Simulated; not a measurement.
Al2CdS4 (I-4, No. 82) was calculated with PBE (PAW).

Numerical settings: plane-wave cutoff 500 eV, scalar-relativistic PAW data made under PBE.

Computed at the level's own relaxed cell.

**Question.** Estimate the equilibrium volume per atom, equilibrium lattice constant a and c axis length that the calculation returns.

**Answer.** 
equilibrium volume per atom: 23.29 Å³/atom
equilibrium lattice constant a: 5.633 Å
c axis length: 10.278 Å

Computed values are for the static lattice.
